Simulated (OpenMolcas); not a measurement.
**One shape, several levels: triplet H3S+**

Wanted: a comparison of 6 runs (U-r2SCAN/STO-3G, UB3LYP/STO-3G, UM06-2X/STO-3G, UPBE/STO-3G, UPBE0/STO-3G, USVWN5/STO-3G) of triplet H3S+. 

Program for the calculation: OpenMolcas 26.06.

1 further run of the same task is left out (set aside as unsound or not needed).

**1. Starting point**

H3S+: 4 atoms, total charge +1, spin state triplet. SMILES of the parent species: `[SH3+]`. The coordinates come from a GFN2-xTB relaxation. That shape belongs to the parent species and isn't relaxed for this state.

Bond lengths: S1–H2 1.356 Å, S1–H3 1.355 Å, S1–H4 1.355 Å. Angles: H2–S1–H3 93.7°, H2–S1–H4 93.7°, H3–S1–H4 93.7°.

**2. A single-point energy at U-r2SCAN/STO-3G (run 1)**

The input, calc.inp:

```
* H3S Kohn-Sham DFT

&GATEWAY
 BASLIB=$CurrDir
 BASISSET
 S.STO-3G....
 S1 0.301620 -0.100910 -0.445950 angstrom
 End of Basis
 BASISSET
 H.STO-3G....
 H2 0.848020 0.280920 0.734350 angstrom
 H3 -0.494150 -1.037930 0.125030 angstrom
 H4 -0.655500 0.857920 -0.413440 angstrom
 End of Basis

&SEWARD
 GRIDINPUT
 Grid=UltraFine
 End of Grid

&SCF
 UHF
 CHARGE=1
 SPIN=3
 KSDFT=2
 1.0 MGGA_X_R2SCAN
 1.0 MGGA_C_R2SCAN
 THRESHOLDS=1e-10 1e-07 1e-07 1e-05
 PRORBITALS=1 1
```

The basis set STO-3G is read from a file made from the Basis Set Exchange's data (not shown).

Command:

```sh
export MOLCAS_MEM=1860
pymolcas calc.inp > calc.log
```

Standard output:

```text
--- Start Module: gateway ---
[...]
--- Stop Module: gateway /rc=_RC_ALL_IS_WELL_ ---
--- Start Module: seward ---
[...]
      Basis functions           12
--- Stop Module: seward /rc=_RC_ALL_IS_WELL_ ---
--- Start Module: scf ---
[...]
       Convergence after  47 Iterations
[...]
::    Total KS-DFT energy                            -394.8911575043
[...]
      Total spin, S                                     1.0013628715
[...]
      Total electronic charge=   18.000000
      Total            charge=    1.000000
[...]
      Dipole Moment (debye):
      Origin of the operator (angstrom)=    0.2669   -0.0893   -0.3946
                   X= -6.4196E-01               Y= -8.4706E-01               Z=  3.5236E-01           Total=  1.1197E+00
      Center of Charge (angstrom)
[...]
--- Stop Module: scf /rc=_RC_ALL_IS_WELL_ ---
[...]
```

Run time: 18 s. Hardware: 1 thread of Arm Neoverse V1, shared host; peak memory 0.37 GiB.

**3. The energy at UB3LYP/STO-3G (run 2)**

The input, calc.input:

```
* H3S Kohn-Sham DFT
&GATEWAY
BASLIB=$CurrDir
BASISSET
S.STO-3G....
S1 0.301620 -0.100910 -0.445950 angstrom
End of Basis
BASISSET
H.STO-3G....
H2 0.848020 0.280920 0.734350 angstrom
H3 -0.494150 -1.037930 0.125030 angstrom
H4 -0.655500 0.857920 -0.413440 angstrom
End of Basis
&SEWARD
GRIDINPUT
Grid=UltraFine
End of Grid
&SCF
UHF
CHARGE=1
SPIN=3
KSDFT=B3LYP
THRESHOLDS=1e-10 1e-07 1e-07 1e-05
PRORBITALS=1 1
```

The basis set STO-3G is read from a file made from the Basis Set Exchange's data (not shown).

Command:

```sh
export MOLCAS_MEM=1860
pymolcas calc.input > calc.log
```

Standard output:

```text
--- Start Module: gateway ---
[...]
--- Stop Module: gateway /rc=_RC_ALL_IS_WELL_ ---
--- Start Module: seward ---
[...]
      Basis functions           12
--- Stop Module: seward /rc=_RC_ALL_IS_WELL_ ---
--- Start Module: scf ---
[...]
       Convergence after  31 Iterations
[...]
::    Total KS-DFT energy                            -394.9109800306
[...]
      Total spin, S                                     1.0010773837
[...]
      Total electronic charge=   18.000000
      Total            charge=    1.000000
[...]
      Dipole Moment (debye):
      Origin of the operator (angstrom)=    0.2669   -0.0893   -0.3946
                   X= -7.5979E-01               Y=  8.0710E-01               Z= -8.0858E-02           Total=  1.1114E+00
      Center of Charge (angstrom)
[...]
--- Stop Module: scf /rc=_RC_ALL_IS_WELL_ ---
[...]
```

Wall time 11 s (1 thread of Arm Neoverse V1, shared host); peak memory 0.37 GiB.

Runs 3 to 5 aren't shown in full; the table further down has their settings and results.

**4. A single-point energy at USVWN5/STO-3G (run 6)**

The input, calc.input:

```
>>> EXPORT MOLCAS_PRINT=2

&GATEWAY
 BasLib=$CurrDir
 BasisSet
 S.STO-3G....
 S1 0.301620 -0.100910 -0.445950 angstrom
 End of Basis
 BasisSet
 H.STO-3G....
 H2 0.848020 0.280920 0.734350 angstrom
 H3 -0.494150 -1.037930 0.125030 angstrom
 H4 -0.655500 0.857920 -0.413440 angstrom
 End of Basis

&SEWARD
 GridInput
 Grid=UltraFine
 End of Grid

&SCF
 UHF
 Charge=1
 Spin=3
 KSDFT=SVWN5
 Thresholds=1e-10 1e-07 1e-07 1e-05
 PrOrbitals=1 1
```

The basis set STO-3G is read from a file made from the Basis Set Exchange's data (not shown).

Command:

```sh
export MOLCAS_MEM=1860
pymolcas calc.input > calc.log
```

Standard output:

```text
--- Start Module: gateway ---
[...]
--- Stop Module: gateway /rc=_RC_ALL_IS_WELL_ ---
--- Start Module: seward ---
[...]
      Basis functions           12
--- Stop Module: seward /rc=_RC_ALL_IS_WELL_ ---
--- Start Module: scf ---
[...]
       Convergence after  42 Iterations
[...]
::    Total KS-DFT energy                            -393.4644742244
[...]
      Total spin, S                                     1.0002675068
[...]
      Total electronic charge=   18.000000
      Total            charge=    1.000000
[...]
      Dipole Moment (debye):
      Origin of the operator (angstrom)=    0.2669   -0.0893   -0.3946
                   X= -1.3268E+00               Y=  1.5329E+00               Z= -3.9545E-01           Total=  2.0655E+00
      Center of Charge (angstrom)
[...]
--- Stop Module: scf /rc=_RC_ALL_IS_WELL_ ---
[...]
```

Wall time 9.3 s (1 thread of Arm Neoverse V1, shared host); peak memory 0.37 GiB.

**5. All runs side by side**

```tsv
run	level	energy (Eh)	HOMO energy (eV)	⟨S²⟩	wall time
1	U-r2SCAN/STO-3G	-394.891158	-5.43	2.004	18 s
2	UB3LYP/STO-3G	-394.910980	-6.22	2.003	11 s
3	UM06-2X/STO-3G	-394.904977	-7.34	2.004	12 s
4	UPBE/STO-3G	-394.721710	-5.46	2.001	9.6 s
5	UPBE0/STO-3G	-394.772668	-6.28	2.004	7.5 s
6	USVWN5/STO-3G	-393.464474	-5.20	2.001	9.3 s
```

**6. Outcome**

| quantity | value |
| --- | --- |
| run 6: total energy | -393.46447 Eh |
| run 6: HOMO energy (highest over α and β) | -5.20 eV |
| run 6: ⟨S²⟩ | 2.001 |

Totals of different functionals can't be ranked against each other. In runs 1, 2, 3, 4, 5, 6 the basis is minimal, so the values are rough. All runs together took 67 s, the longest 18 s.
